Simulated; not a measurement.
# AlH (triplet): trial inputs and their diagnosis at distance Al1–H2 = 1.289 Å

3 inputs are run for AlH (triplet) as typed; the log has to tell whether the result can be used and what must change.

Method: the settings change from run to run; program: unnamed code, Gaussian basis.

17 further runs of the same task are left out: 4 for a known fault of the program, 10 that didn't finish, 3 set aside as unsound or not needed.

**1. The system**

The geometry derives from a PBE0/def2-TZVP stationary point (not a proven minimum). One bond is set to the value named and the two fragments are kept rigid.

2 atoms, charge 0, spin multiplicity 3.

Atoms are counted from 1 here; the program's logs count them from 0.

Bond lengths: Al1–H2 1.289 Å.

**2. Attempt 1**

in.yaml reads:

```yaml
crystal:
  periodic: [false, false, false]
  atoms:
    - {symbol: Al, position_ang: [0.000000, 0.000000, 0.000000]}
    - {symbol: H, position_ang: [0.000000, 0.000000, 1.289000]}
basis:
  gaussian: {orbitals: "6-31++G**"}
magnetization: {spin_polarized: false, initial_magnetization: 3}
correlation: {method: ccsd, electrons: all}
accuracy: high
```

Started as:

```bash
$ dft run in.yaml --threads 1 --pin off --events-out ev --progress --plain --max-ram 2393MiB
```

Output:

```text
Error: a molecule whose nuclei and cores have a total charge of 14 cannot have a net charge of 0 together with 3 unpaired electrons
```

Wall time 0.03 s (1 thread of Arm Neoverse V1, shared host).

What is wrong: The run was refused. The number of unpaired electrons doesn't fit the electron count. Cure: make charge and initial_magnetization agree.

**3. Attempt 2**

in.yaml reads:

```yaml
crystal:
  periodic: [false, false, false]
  atoms:
    - {symbol: Al, position_ang: [0.000000, 0.000000, 0.000000]}
    - {symbol: H, position_ang: [0.000000, 0.000000, 1.289000]}
basis:
  gaussian: {orbitals: cc-pVDZ}
magnetization: {spin_polarized: false, initial_magnetization: 3}
correlation: {method: fic_nevpt4_sd, electrons: valence, active_space: {window: {electrons: 4, orbitals: 6}}}
scf: {lower_state_search: light}
```

Launched as before.

Output:

```text
Error: a molecule whose nuclei and cores have a total charge of 14 cannot have a net charge of 0 together with 3 unpaired electrons
```

It took 0.03 s on 1 thread of Arm Neoverse V1, shared host.

Diagnosis: The run was refused. The number of unpaired electrons doesn't fit the electron count. Fix: make charge and initial_magnetization agree.

**4. Attempt 3**

in.yaml reads:

```yaml
crystal:
  periodic: [false, false, false]
  atoms:
    - {symbol: Al, position_ang: [0.000000, 0.000000, 0.000000]}
    - {symbol: H, position_ang: [0.000000, 0.000000, 1.289000]}
basis:
  gaussian: {orbitals: STO-3G}
magnetization: {spin_polarized: false, initial_magnetization: 2}
correlation: {active_space: {window: {electrons: 4, orbitals: 4}, places: [1, 2]}}
scf: {lower_state_search: light}
```

Same command.

Output:

```text
Error: invalid value for `correlation.active_space`: name one of window, places and ras
```

Run time: 0.03 s. Hardware: 1 thread of Arm Neoverse V1, shared host.

What is wrong: The run was refused. The active space is defined twice. Cure: keep one definition.

**5. How the runs ended**

```
attempt                    level    ended                                                            cause    time
      1   CCSD on ROHF/6-31++G**  refused  the number of unpaired electrons doesn't fit the electron count  0.03 s
      2  NEVPT4(SD)(4,6)/cc-pVDZ  refused  the number of unpaired electrons doesn't fit the electron count  0.03 s
      3       CASSCF(4,4)/STO-3G  refused                                the active space is defined twice  0.03 s
```

3 refused.
